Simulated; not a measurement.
## Reading a saddle point

A first-order saddle point of CH$_{4}$Cl, doublet, PBE0-D4/def2-TZVP, with one imaginary mode of 1294i cm⁻¹:

H1  (-0.773, -0.371, 0.356)
C2  (0.331, 0.278, -0.077)
Cl3  (1.102, -0.698, -1.278)
H4  (-1.536, -0.801, 0.667)
H5  (-0.059, 1.206, -0.486)
H6  (0.935, 0.386, 0.819)
(Å)

Program: an electronic-structure code. Basis: def2-TZVPP and def2-QZVPP. Cores are frozen in the correlated methods; orbitals are unrestricted. Extrapolation: Hartree–Fock as exp(−7.88 √X), correlation as X^−2.97.

Q: Which contacts change along the imaginary mode, and what lies on either side? (A judgement: the text doesn't fix the answer.)

A: Computed: The step is CH₃Cl ([CH3][Cl]) + H → CH₂Cl ([CH2][Cl]) + H₂, with the molecules in contact on both sides. Shortening one way: H1–H4; lengthening the same way: H1–C2.
```tsv
pair	one side (Å)	saddle (Å)	other side (Å)
H1–H4	2.86	0.93	0.75
H1–C2	1.09	1.35	3.19
```

Q: Which side is lower, and how far does the saddle lie above each? (An estimate is asked for; the value comes from the calculation.)

A: The calculation gives: The side with H1–H4 short is lower by 0.113 eV; the saddle lies 0.675 eV above it and 0.562 eV above the other (CCSD(T) at an estimated basis limit (MP2 extrapolated from triple and quadruple zeta, plus CCSD(T) − MP2 in triple zeta); electronic energies).

T1 diagnostic: at most 0.015. ⟨S²⟩ of the unrestricted Hartree–Fock references: 0.75 to 0.79 (a pure state has 0.75).

Labels in which every atom is bracketed show which atoms are joined, not bond orders.

For scale, one of the runs: CCSD(T)/def2-TZVPP, 129 basis functions, launched by `dft run in.yaml --threads 2 --pin off --events-out ev --progress --plain --max-ram 4352MiB`. Time: 26 s of wall clock on 2 CPU threads of an Intel Xeon Platinum 8488C; the host was shared. Peak host memory: 1.3 GiB.
